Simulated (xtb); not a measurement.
# C4H4ClN (SMILES Clc1ccc[nH]1) at 3 levels

Aim: a comparison of 3 runs (GFN2-xTB, GFN0-xTB, GFN1-xTB) of C4H4ClN. 

Program for the calculation: xtb 6.7.1.

5 further runs of the same task are left out: 5 set aside as unsound or not needed.

## (1) The structure to begin with

C4H4ClN has 10 atoms, charge 0, and is taken as a singlet. SMILES: `Clc1ccc[nH]1`. The N6–H10 distance was set to 1.807 Å, away from the relaxed value. At this shape a bond of the SMILES string is far longer than usual.

Bond lengths: Cl1–C2 1.703 Å, C2–C3 1.368 Å, C3–C4 1.418 Å, C4–C5 1.370 Å, C2–N6 1.360 Å, C5–N6 1.366 Å, C3–H7 1.077 Å, C4–H8 1.078 Å, C5–H9 1.078 Å. Some angles: Cl1–C2–C3 130.6°, Cl1–C2–N6 120.5°, C3–C2–N6 109.0°, C2–C3–C4 106.3°, C3–C4–C5 107.8°, C4–C5–N6 107.8°, C2–N6–C5 109.1°, C2–C3–H7 125.8°, C4–C3–H7 127.9°, C3–C4–H8 126.4°.

## (2) Energy and gradient at GFN2-xTB (run 1)

The input, .CHRG:

```
0
```

The input, .UHF:

```
0
```

The input, mol.xyz:

```xyz
10
start
Cl     1.65014    -0.48060    -1.95194
C      0.63964    -0.73050    -0.60364
C      0.34074    -1.87470     0.08446
C     -0.55436    -1.49660     1.11686
C     -0.76356    -0.14680     1.01656
N     -0.02786     0.31150    -0.03954
H      0.72254    -2.85840    -0.13334
H     -0.99566    -2.14950     1.85286
H     -1.37026     0.52210     1.60446
H      0.06610     2.01970    -0.62040
```

Started as:

```console
xtb mol.xyz --grad --gfn 2 --json | tee xtb.out
```

The program printed:

```text
* xtb version 6.7.1
[...]
          :  # basis functions                  34          :
[...]
          :  # electrons                        32          :
[...]
          :  Hamiltonian                  GFN2-xTB          :
[...]
          :  net charge                          0          :
          :  unpaired electrons                  0          :
[...]
   *** convergence criteria satisfied after 15 iterations ***
[...]
         ::                     SUMMARY                     ::
         :::::::::::::::::::::::::::::::::::::::::::::::::::::
         :: total energy             -17.949678374583 Eh    ::
         :: gradient norm              0.088180970564 Eh/a0 ::
         :: HOMO-LUMO gap              0.650866044740 eV    ::
         ::.................................................::
         :: SCC energy               -18.160168390473 Eh    ::
         :: -> isotropic ES            0.007199180785 Eh    ::
         :: -> anisotropic ES          0.001789988167 Eh    ::
         :: -> anisotropic XC          0.009262931424 Eh    ::
         :: -> dispersion             -0.007390949917 Eh    ::
         :: repulsion energy           0.210490015890 Eh    ::
         :: add. restraining           0.000000000000 Eh    ::
         :: total charge               0.000000000000 e     ::
         :::::::::::::::::::::::::::::::::::::::::::::::::::::
[...]
        16        2.0000           -0.3732972             -10.1579 (HOMO)
        17        0.0000           -0.3493783              -9.5071 (LUMO)
[...]
     #   Z          covCN         q      C6AA      α(0)
     1  17 Cl       0.935    -0.168   104.407    15.632
     2   6 C        3.009     0.127    25.206     8.236
     3   6 C        3.050    -0.075    29.814     8.955
     4   6 C        3.064    -0.060    29.428     8.896
     5   6 C        3.022    -0.007    28.164     8.705
     6   7 N        1.981    -0.076    23.434     7.179
     7   1 H        0.926     0.049     2.334     2.389
     8   1 H        0.926     0.043     2.409     2.427
     9   1 H        0.926     0.043     2.405     2.425
    10   1 H        0.000     0.124     3.942     3.630
[...]
     #   Z sym  total        # sym  WBO       # sym  WBO       # sym  WBO
 ---------------------------------------------------------------------------
     1  17 Cl   1.134 --     2 C    0.974
     2   6 C    3.873 --     3 C    1.473     6 N    1.239     1 Cl   0.974
                             5 C    0.119
     3   6 C    3.961 --     2 C    1.473     4 C    1.314     7 H    0.965
     4   6 C    3.972 --     5 C    1.525     3 C    1.314     8 H    0.964
     5   6 C    3.937 --     4 C    1.525     6 N    1.241     9 H    0.968
                             2 C    0.119
     6   7 N    3.527 --     5 C    1.241     2 C    1.239    10 H    0.813
     7   1 H    0.998 --     3 C    0.965
     8   1 H    0.998 --     4 C    0.964
     9   1 H    0.998 --     5 C    0.968
    10   1 H    0.985 --     6 N    0.813
 ---------------------------------------------------------------------------
[...]
molecular dipole:
                 x           y           z       tot (Debye)
 q only:       -0.452       0.446       0.453
   full:       -0.346       0.598       0.277       1.891
molecular quadrupole (traceless):
[...]
          | TOTAL ENERGY              -17.949678374583 Eh   |
          | GRADIENT NORM               0.088180970564 Eh/α |
          | HOMO-LUMO GAP               0.650866044740 eV   |
           -------------------------------------------------
[...]
```

Standard error:

```text
normal termination of xtb
```

It took 0.042 s on 1 thread of Intel Xeon 6975P-C (Granite Rapids), shared host.

## (3) Energy and gradient at GFN0-xTB (run 2)

The input, input.xyz:

```xyz
10

Cl     1.65014    -0.48060    -1.95194
C      0.63964    -0.73050    -0.60364
C      0.34074    -1.87470     0.08446
C     -0.55436    -1.49660     1.11686
C     -0.76356    -0.14680     1.01656
N     -0.02786     0.31150    -0.03954
H      0.72254    -2.85840    -0.13334
H     -0.99566    -2.14950     1.85286
H     -1.37026     0.52210     1.60446
H      0.06610     2.01970    -0.62040
```

Started as:

```console
xtb input.xyz --gfn 0 --chrg 0 --json --grad > xtb.out 2> xtb.err
```

The program printed, cut to the lines that bear on the results:

```text
* xtb version 6.7.1
[...]
          :  # basis functions                  38          :
[...]
          :  # electrons                        32          :
[...]
 Zeroth order Hamiltonian       ...        0 min,  0.000 sec ( 12.744%)
[...]
         ::                     SUMMARY                     ::
         :::::::::::::::::::::::::::::::::::::::::::::::::::::
         :: total energy             -17.743112679084 Eh    ::
         :: gradient norm              0.088748893638 Eh/a0 ::
         :: HOMO-LUMO gap              0.578879876689 eV    ::
         ::.................................................::
         :: H0 energy                -17.868590503442 Eh    ::
         :: repulsion energy           0.211115785473 Eh    ::
         :: electrostat energy        -0.056748616234 Eh    ::
         :: -> Gsolv                   0.000000000000 Eh    ::
         ::    -> Gsasa                0.000000000000 Eh    ::
         ::    -> Gshift               0.000000000000 Eh    ::
         :: dispersion energy         -0.003412547755 Eh    ::
         :: short-range corr.         -0.025476797126 Eh    ::
         :: add. restraining           0.000000000000 Eh    ::
         :: total charge              -0.000000000000 e     ::
         :::::::::::::::::::::::::::::::::::::::::::::::::::::
[...]
        16        2.0000           -0.3976216             -10.8198 (HOMO)
        17        0.0000           -0.3763481             -10.2410 (LUMO)
[...]
          | TOTAL ENERGY              -17.743112679084 Eh   |
          | GRADIENT NORM               0.088748893638 Eh/α |
          | HOMO-LUMO GAP               0.578879876689 eV   |
           -------------------------------------------------
[...]
```

Standard error:

```text
normal termination of xtb
```

It took 0.021 s on 1 thread of Intel Xeon 6975P-C (Granite Rapids), shared host.

## (4) Energy and forces at GFN1-xTB (run 3)

The input, start.xyz:

```xyz
10
start
Cl     1.65014000    -0.48059800    -1.95194100
C      0.63964000    -0.73049800    -0.60364100
C      0.34074000    -1.87469800     0.08445900
C     -0.55436000    -1.49659800     1.11685900
C     -0.76356000    -0.14679800     1.01655900
N     -0.02786000     0.31150200    -0.03954100
H      0.72254000    -2.85839800    -0.13334100
H     -0.99566000    -2.14949800     1.85285900
H     -1.37026000     0.52210200     1.60445900
H      0.06610000     2.01970000    -0.62040000
```

Started as:

```console
xtb --grad --gfn 1 --json -P 1 -- start.xyz > out.txt 2> xtb.err
```

The program printed:

```text
* xtb version 6.7.1
[...]
          :  # basis functions                  38          :
[...]
          :  # electrons                        32          :
[...]
          :  Hamiltonian                  GFN1-xTB          :
[...]
          :  net charge                          0          :
          :  unpaired electrons                  0          :
[...]
   *** convergence criteria satisfied after 10 iterations ***
[...]
         ::                     SUMMARY                     ::
         :::::::::::::::::::::::::::::::::::::::::::::::::::::
         :: total energy             -17.909569746632 Eh    ::
         :: gradient norm              0.105323125769 Eh/a0 ::
         :: HOMO-LUMO gap              1.016053518132 eV    ::
         ::.................................................::
         :: SCC energy               -18.110268854778 Eh    ::
         :: -> electrostatic           0.011469298933 Eh    ::
         :: repulsion energy           0.204917153960 Eh    ::
         :: dispersion energy         -0.004218045815 Eh    ::
         :: halogen bond corr.         0.000000000000 Eh    ::
         :: add. restraining           0.000000000000 Eh    ::
         :: total charge              -0.000000000000 e     ::
         :::::::::::::::::::::::::::::::::::::::::::::::::::::
[...]
        16        2.0000           -0.3961978             -10.7811 (HOMO)
        17                         -0.3588585              -9.7650 (LUMO)
[...]
     #   Z sym  total        # sym  WBO       # sym  WBO       # sym  WBO
 ---------------------------------------------------------------------------
     1  17 Cl   1.129 --     2 C    0.992
     2   6 C    3.875 --     3 C    1.496     6 N    1.195     1 Cl   0.992
                             5 C    0.117
     3   6 C    3.968 --     2 C    1.496     4 C    1.310     7 H    0.974
     4   6 C    3.979 --     5 C    1.542     3 C    1.310     8 H    0.974
     5   6 C    3.913 --     4 C    1.542     6 N    1.181     9 H    0.976
                             2 C    0.117
     6   7 N    3.386 --     2 C    1.195     5 C    1.181    10 H    0.808
     7   1 H    1.000 --     3 C    0.974
     8   1 H    1.001 --     4 C    0.974
     9   1 H    1.004 --     5 C    0.976
    10   1 H    0.973 --     6 N    0.808
 ---------------------------------------------------------------------------
[...]
          | TOTAL ENERGY              -17.909569746632 Eh   |
          | GRADIENT NORM               0.105323125769 Eh/α |
          | HOMO-LUMO GAP               1.016053518132 eV   |
           -------------------------------------------------
[...]
```

Standard error:

```text
normal termination of xtb
```

Run time: 0.025 s. Hardware: 1 thread of Intel Xeon 6975P-C (Granite Rapids), shared host.

## (5) The series

| run | level | energy (Eh) | dipole moment (D) | HOMO energy (eV) | LUMO energy (eV) | wall time |
| --- | --- | --- | --- | --- | --- | --- |
| 1 | GFN2-xTB | -17.949678 | 1.89 | -10.16 | -9.51 | 0.042 s |
| 2 | GFN0-xTB | -17.743113 | 2.61 | -10.82 | -10.24 | 0.021 s |
| 3 | GFN1-xTB | -17.909570 | 2.26 | -10.78 | -9.77 | 0.025 s |

## (6) What came out

| quantity | value |
| --- | --- |
| run 3: total energy | -17.90957 Eh |
| run 3: dipole moment | 2.26 D |
| run 3: HOMO energy | -10.78 eV |
| run 3: LUMO energy | -9.77 eV |
| run 3: HOMO–LUMO gap | 1.02 eV |
| run 3: dispersion energy | -11.07 kJ/mol |
| run 3: largest force on an atom | 4.388 eV/Å |

What this shows: The dipole moment (its size) runs from 1.89 D (GFN2-xTB) to 2.61 D (GFN0-xTB). The HOMO–LUMO gap runs from 0.58 eV (GFN0-xTB) to 1.02 eV (GFN1-xTB). Force-field and semi-empirical energies have zeros of their own, so their totals don't compare. All runs together took 0.088 s, the longest 0.042 s.
